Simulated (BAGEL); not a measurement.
# SiPH4Cl+ (SMILES [PH2+][SiH2]Cl) at UHF/3-21G (density fitting with qzvpp-jkfit)

Aim: the vertical doublet–quartet gap of SiPH4Cl+ at UHF/3-21G (density fitting with qzvpp-jkfit), from 2 runs. 

The results are computed with BAGEL 1.2.2.

3 further runs of the same task are left out: 3 set aside as unsound or not needed. Runs told in other sessions of the task aren't counted.

## 1. Starting point

SiPH4Cl+: 7 atoms, total charge +1, spin state doublet. As SMILES, `[PH2+][SiH2]Cl`. Geometry: relaxed at GFN2-xTB. This is one conformer, not always the lowest.

Bond lengths: P1–Si2 2.422 Å, Si2–Cl3 1.961 Å, P1–H4 1.391 Å, P1–H5 1.391 Å, Si2–H6 1.456 Å, Si2–H7 1.462 Å. Angles: P1–Si2–Cl3 108.0°, P1–Si2–H6 97.3°, P1–Si2–H7 95.4°, Cl3–Si2–H6 118.5°, Cl3–Si2–H7 116.6°, Si2–P1–H4 116.9°, Si2–P1–H5 113.0°, H6–Si2–H7 115.5°, H4–P1–H5 97.6°.

## 2. A single-point energy at UHF/3-21G (density fitting with qzvpp-jkfit)

The input, calc.json:

```json
{ "bagel": [

{
  "title": "molecule",
  "basis": "3-21g",
  "df_basis": "qzvpp-jkfit",
  "angstrom": true,
  "geometry": [
    { "atom": "P", "xyz": [   -1.298530,    0.216930,   -0.350690 ] },
    { "atom": "Si", "xyz": [    0.906470,   -0.130240,    0.590350 ] },
    { "atom": "Cl", "xyz": [    0.948810,   -1.918810,    1.392180 ] },
    { "atom": "H", "xyz": [   -1.688430,   -0.641210,   -1.373930 ] },
    { "atom": "H", "xyz": [   -1.405610,    1.409140,   -1.058760 ] },
    { "atom": "H", "xyz": [    0.913740,    1.027050,    1.473130 ] },
    { "atom": "H", "xyz": [    1.623550,    0.037150,   -0.672280 ] }
  ]
},
{
  "title": "uhf",
  "charge": 1,
  "nopen": 1
},
{
  "title": "print",
  "file": "orbitals.molden",
  "orbitals": true
}

]}
```

Command:

```
$ BAGEL_NUM_THREADS=1 BAGEL calc.json > calc.out
```

Standard output:

```text
* using 1 threads per process

  ===============================================================
  ===============================================================

  *** Geometry ***

  { "atom" : "P", "xyz" : [     -2.453866,      0.409938,     -0.662708 ] },
  { "atom" : "Si", "xyz" : [      1.712980,     -0.246118,      1.115600 ] },
  { "atom" : "Cl", "xyz" : [      1.792991,     -3.626025,      2.630839 ] },
  { "atom" : "H", "xyz" : [     -3.190670,     -1.211711,     -2.596351 ] },
  { "atom" : "H", "xyz" : [     -2.656218,      2.662889,     -2.000766 ] },
  { "atom" : "H", "xyz" : [      1.726718,      1.940843,      2.783812 ] },
  { "atom" : "H", "xyz" : [      3.068065,      0.070203,     -1.270425 ] },

  Number of auxiliary basis functions:      456

  Since a DF basis is specified, we compute 2- and 3-index integrals:
    o Being stored without compression. Storage requirement is 0.008 GB

  Number of basis functions:       47
  Number of electrons      :       50

    * METHOD: MOLECULE                             0.13

  *** Open-shell HF ***

  === Nuclear Repulsion ===
   190.8391932356

      * DIIS with orbital gradients will be used.

  === UHF iteration (3-21g) ===
      0      -1085.63046943          0.02275582           0.07
      1      -1085.70253076          0.00759206           0.07
      2      -1085.70925738          0.00275185           0.07
      3      -1085.71050143          0.00100423           0.06
      4      -1085.71095296          0.00042394           0.07
      5      -1085.71109464          0.00019235           0.06
      6      -1085.71113352          0.00005920           0.06
      7      -1085.71113691          0.00001762           0.07
      8      -1085.71113718          0.00000260           0.07
      9      -1085.71113719          0.00000074           0.06
     10      -1085.71113719          0.00000036           0.07
     11      -1085.71113719          0.00000014           0.06
     12      -1085.71113719          0.00000006           0.06
     13      -1085.71113719          0.00000003           0.07
     14      -1085.71113719          0.00000002           0.06
     15      -1085.71113719          0.00000001           0.06
    * SCF iteration converged.

    * S^2 (UHF) is 0.7576

    * Permanent dipole moment:
           (    0.925326,    -1.729996,     1.296862) a.u.

    * METHOD: UHF                                  1.15

    * METHOD: PRINT                                0.00

  ===============================================================
```

Run time: 1.4 s. Hardware: 1 thread of Arm Neoverse V2, shared host.

## 3. The quartet, same level

The input, input.json:

```json
{ "bagel" : [

{
  "title" : "molecule",
  "basis" : "3-21g",
  "df_basis" : "qzvpp-jkfit",
  "angstrom" : true,
  "geometry" : [
    { "atom" : "P", "xyz" : [      -1.298530,       0.216930,      -0.350690 ] },
    { "atom" : "Si", "xyz" : [       0.906470,      -0.130240,       0.590350 ] },
    { "atom" : "Cl", "xyz" : [       0.948810,      -1.918810,       1.392180 ] },
    { "atom" : "H", "xyz" : [      -1.688430,      -0.641210,      -1.373930 ] },
    { "atom" : "H", "xyz" : [      -1.405610,       1.409140,      -1.058760 ] },
    { "atom" : "H", "xyz" : [       0.913740,       1.027050,       1.473130 ] },
    { "atom" : "H", "xyz" : [       1.623550,       0.037150,      -0.672280 ] }
  ]
},

{
  "title" : "uhf",
  "charge" : 1,
  "nopen" : 3
},

{
  "title" : "print",
  "file" : "orbitals.molden",
  "orbitals" : true
}

]}
```

Command:

```
$ BAGEL_NUM_THREADS=1 BAGEL input.json > input.out
```

Standard output:

```text
* using 1 threads per process

  ===============================================================
  ===============================================================

  *** Geometry ***

  { "atom" : "P", "xyz" : [     -2.453866,      0.409938,     -0.662708 ] },
  { "atom" : "Si", "xyz" : [      1.712980,     -0.246118,      1.115600 ] },
  { "atom" : "Cl", "xyz" : [      1.792991,     -3.626025,      2.630839 ] },
  { "atom" : "H", "xyz" : [     -3.190670,     -1.211711,     -2.596351 ] },
  { "atom" : "H", "xyz" : [     -2.656218,      2.662889,     -2.000766 ] },
  { "atom" : "H", "xyz" : [      1.726718,      1.940843,      2.783812 ] },
  { "atom" : "H", "xyz" : [      3.068065,      0.070203,     -1.270425 ] },

  Number of auxiliary basis functions:      456

  Since a DF basis is specified, we compute 2- and 3-index integrals:
    o Being stored without compression. Storage requirement is 0.008 GB

  Number of basis functions:       47
  Number of electrons      :       50

    * METHOD: MOLECULE                             0.14

  *** Open-shell HF ***

  === Nuclear Repulsion ===
   190.8391932356

      * DIIS with orbital gradients will be used.

  === UHF iteration (3-21g) ===
      0      -1085.29133489          0.02399265           0.06
      1      -1085.38457936          0.01317412           0.06
      2      -1085.40943515          0.00681427           0.06
      3      -1085.42158615          0.00317652           0.06
      4      -1085.43264096          0.00257445           0.07
      5      -1085.44269198          0.00188705           0.07
      6      -1085.45037599          0.00084639           0.06
      7      -1085.45179323          0.00045904           0.07
      8      -1085.45231403          0.00024389           0.06
      9      -1085.45248007          0.00019219           0.06
[... 34 lines of this table left out ...]
     44      -1085.45353192          0.00000002           0.06
     45      -1085.45353192          0.00000002           0.07
     46      -1085.45353192          0.00000001           0.07
     47      -1085.45353192          0.00000001           0.07
    * SCF iteration converged.

    * S^2 (UHF) is 3.7690

    * Permanent dipole moment:
           (    0.406676,    -0.132655,     0.378368) a.u.

    * METHOD: UHF                                  3.27

    * METHOD: PRINT                                0.00

  ===============================================================
```

Run time: 3.6 s. Hardware: 1 thread of Arm Neoverse V2, shared host.

## 4. Results

At UHF/3-21G (density fitting with qzvpp-jkfit):

| quantity | value |
| --- | --- |
| doublet: total energy | -1085.71114 Eh |
| doublet: ⟨S²⟩ | 0.758 |
| quartet: total energy | -1085.45353 Eh |
| quartet: ⟨S²⟩ | 3.769 |
| vertical energy of the quartet above the doublet | 7.010 eV |

At this shape the quartet lies 7.01 eV (676 kJ/mol) above the doublet.
